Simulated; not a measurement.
Wavefunction ladder for C3H9NO (`CCOCN`)

```
atom    x (Å)    y (Å)    z (Å)
  C1   0.4471  -1.6365  -1.3814
  C2  -0.2842  -0.4079  -0.9040
  O3   0.2475  -0.0127   0.3357
  C4  -0.3865   1.1412   0.8566
  N5   0.1583   1.5303   2.1079
  H6   0.0521  -1.9655  -2.3451
  H7   0.3345  -2.4524  -0.6649
  H8   1.5124  -1.4278  -1.4973
  H9  -1.3615  -0.6159  -0.8039
 H10  -0.1829   0.4091  -1.6362
 H11  -0.2756   1.9689   0.1415
 H12  -1.4608   0.9406   0.9772
 H13   1.1451   1.7373   2.0224
 H14   0.0543   0.7914   2.7915
```

Total charge 0; spin multiplicity 1. Geometry: relaxed with PBE0-D4/def2-TZVP. It is one conformer, not always the lowest. Frozen core, restricted reference, the Gaussian-basis code of the program. CBS rows extrapolate triple and quadruple zeta; past MP2 they add the triple-zeta difference.

```csv
basis,HF (Eh),MP2 corr.,CCSD corr.,(T),CCSD(T) total
def2-TZVPP,?,-0.97807,?,?,?
def2-QZVPP,-248.25793,-1.04578,–,–,–
CBS(def2),-248.25959,-1.09593,?,as TZ,?
```

**Question.** Fill in the withheld values. (An estimate is asked.)

**Answer.** Computed: def2-TZVPP HF (Eh): -248.24588; def2-TZVPP CCSD corr.: -1.02165; def2-TZVPP (T): -0.03859; def2-TZVPP CCSD(T) total: -249.30612; CBS(def2) CCSD corr.: -1.13951; CBS(def2) CCSD(T) total: -249.43769.

Wall times of runs on this molecule (14 atoms): PBE0-D4/def2-TZVPP single point, 3.2 s; PBE0-D4/def2-TZVP relaxation, 19 s; MP2/def2-QZVPP single point, 33 s; CCSD(T)/def2-TZVPP single point, 5 min. They ran on 4 threads of Arm Neoverse V1. The hosts were shared with other jobs. The program was a development build.
